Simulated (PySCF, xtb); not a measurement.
Bonds broken one at a time in the series silaethenyl-X. Isolated molecules, 0 K electronic values unless said otherwise. One relaxed conformer stands for each flexible species; it need not be the lowest. Strings in code marks are SMILES.

Quantity: homolytic bond dissociation enthalpy at 298 K (no spin–orbit term), in kcal/mol. Thermal and zero-point terms are GFN2-xTB rigid-rotor harmonic values (xtb).

A: B–Si bond of `B[SiH]=C` (H–B–Si–C torsion 180°), giving `C=[SiH]` and `[BH2]`
B: C–C bond of `C=[SiH]C(C)C` (C–Si–C–C torsion 1°), giving `C=[SiH][CH]C` (C–Si–C–C torsion 0°) and `[CH3]`
C: S–C bond of `C=[SiH]SC` (C–Si–S–C torsion 0°), giving `C=[SiH][S]` and `[CH3]`

Order them by homolytic bond dissociation enthalpy at 298 K (no spin–orbit term) (lowest first) at the level PBE0-D3(BJ)/def2-TZVP (PySCF).

C (54.5 kcal/mol), B (72.6 kcal/mol), A (90.3 kcal/mol)
